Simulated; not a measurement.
Molecule: dimethyl(silyl)silane, C$_{2}$H$_{10}$Si$_{2}$, charge 0, multiplicity 1. SMILES: [SiH](C)([SiH3])C
Structure (B3LYP-D3(BJ)/def2-TZVP minimum search):
```
Si
H 1 1.4887
C 1 1.8823 2 108.96
H 3 1.0914 1 111.28 2 59.05
H 3 1.0920 4 107.92 1 -121.84
H 3 1.0923 4 107.97 5 -116.44
C 1 1.8823 2 108.96 3 -120.80
H 7 1.0914 1 111.28 2 -59.05
H 7 1.0920 8 107.92 1 121.84
H 7 1.0923 8 107.97 9 116.44
Si 1 2.3472 2 108.02 3 119.60
H 11 1.4856 1 111.33 2 60.35
H 11 1.4856 12 108.09 1 122.58
H 11 1.4869 12 107.77 13 116.22
```
Charge 0, spin multiplicity 1.

HF/STO-3G beside other levels, property by property. Terms: open shells spin-unrestricted; non-relativistic; atomisation electronic, to ground-state atoms; dispersion terms only where a functional's name holds one; frozen cores in correlated levels; no spin-orbit coupling. CBS marks a two-point X^-3 extrapolation of the correlation energy; Hartree-Fock from the larger set. First-principles rows: single points at B3LYP-D3(BJ) geometries, with unscaled harmonic terms from B3LYP/6-31G* at its own minima, enthalpies of formation by atomisation with measured atoms. Anions need diffuse functions, which STO-3G, LANL2DZ, def2-SVP, cc-pVDZ and Pople sets without + lack.

Coupled cluster is a level with limits of its own, used here on species with T1 under 0.025 (0.045 for open shells) and stable references: (a) CCSD(T)/CBS(aug-cc-pV(T+d)Z,aug-cc-pV(Q+d)Z); (b) CCSD(T)/CBS(cc-pV(T+d)Z,cc-pV(Q+d)Z).

```tsv
property	HF/STO-3G	HF/3-21G	wB97M-V/def2-TZVPD	B2PLYP-D3(BJ)/def2-TZVPD (unnamed code + dftd3)	to compare with
deprotonation enthalpy (H-Si bond) at 298 K, to C[SiH](C)[SiH2-] + H+ (kcal/mol)	483.2	363.3	360.0	364.2	363.7 coupled cluster (a)
atomisation energy (kcal/mol)	1185.5	817.9	1142.5	1129.8	1143.6 coupled cluster (a)
H-Si bond dissociation enthalpy at 298 K, to C[SiH](C)[SiH2] + H atom (kcal/mol)	101.2	62.1	88.8	86.5	88.7 coupled cluster (b)
enthalpy of formation at 298 K (kcal/mol)	-54.6	313.0	-11.6	1.1	-12.6 coupled cluster (a)
C-Si bond dissociation enthalpy at 298 K, to C[SiH][SiH3] + [CH3] (CH3) (kcal/mol)	92.2	59.0	88.2	84.2	86.9 coupled cluster (a)
C-H bond dissociation enthalpy at 298 K, to [CH2][SiH](C)[SiH3] + H atom (kcal/mol)	103.7	76.0	100.1	98.0	100.4 coupled cluster (b)
deprotonation enthalpy (C-H bond) at 298 K, to [CH2-][SiH](C)[SiH3] + H+ (kcal/mol)	530.3	407.1	381.1	383.5	383.6 coupled cluster (a)
```

As the rows show:
- deprotonation enthalpy (H-Si bond) at 298 K, to C[SiH](C)[SiH2-] + H+: HF/STO-3G lies 119.5 kcal/mol above coupled cluster.
- atomisation energy: HF/STO-3G lies 41.9 kcal/mol above coupled cluster.
- H-Si bond dissociation enthalpy at 298 K, to C[SiH](C)[SiH2] + H atom: HF/STO-3G lies 12.5 kcal/mol above coupled cluster.
- enthalpy of formation at 298 K: HF/STO-3G lies 42.0 kcal/mol below coupled cluster.
- C-Si bond dissociation enthalpy at 298 K, to C[SiH][SiH3] + [CH3] (CH3): HF/STO-3G lies 5.3 kcal/mol above coupled cluster.
- C-H bond dissociation enthalpy at 298 K, to [CH2][SiH](C)[SiH3] + H atom: HF/STO-3G lies 3.3 kcal/mol above coupled cluster.
- deprotonation enthalpy (C-H bond) at 298 K, to [CH2-][SiH](C)[SiH3] + H+: HF/STO-3G lies 146.7 kcal/mol above coupled cluster.

The properties are those with a value to compare with, at most eight drawn at random. No case is left out for the size of its miss. Left out are saddle points of the reference geometry, anions that the best level run finds unbound, excited spin states, species near biochemistry, 298 K rows of species without real B3LYP wavenumbers, cases with under five habitual levels, runs that failed or that the program found above a lower state of the same kind, table entries that another table contradicts, and a share of species set aside by lot.
